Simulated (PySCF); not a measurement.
Donors bound to B(CH3)3. Isolated molecules, 0 K electronic values unless said otherwise. One relaxed conformer stands for each flexible species; it need not be the lowest. Strings in code marks are SMILES.

The four lowest singlet excitations (Tamm–Dancoff). The numbers are results of M06-2X/def2-TZVP // B3LYP-D3(BJ)/def2-SVP (PySCF), not measurements. Excitations are Tamm–Dancoff values on a coarser integration grid. The basis has no diffuse functions, so Rydberg states are missing or too high.

| state | energy (eV) | wavelength (nm) | oscillator strength |
|---|---|---|---|
| S1 | 7.00 | 177 | 0.014 |
| S2 | 7.17 | 173 | 0.020 |
| S3 | 8.28 | 150 | 0.043 |
| S4 | 8.34 | 149 | 0.042 |

Q: Which member gives these states?
A. [B(CH3)3(NCH)]
B. [B(CH3)3(H2S)]
C. `C#N`
D. [B(CH3)3(H2O)]

A: D, [B(CH3)3(H2O)]
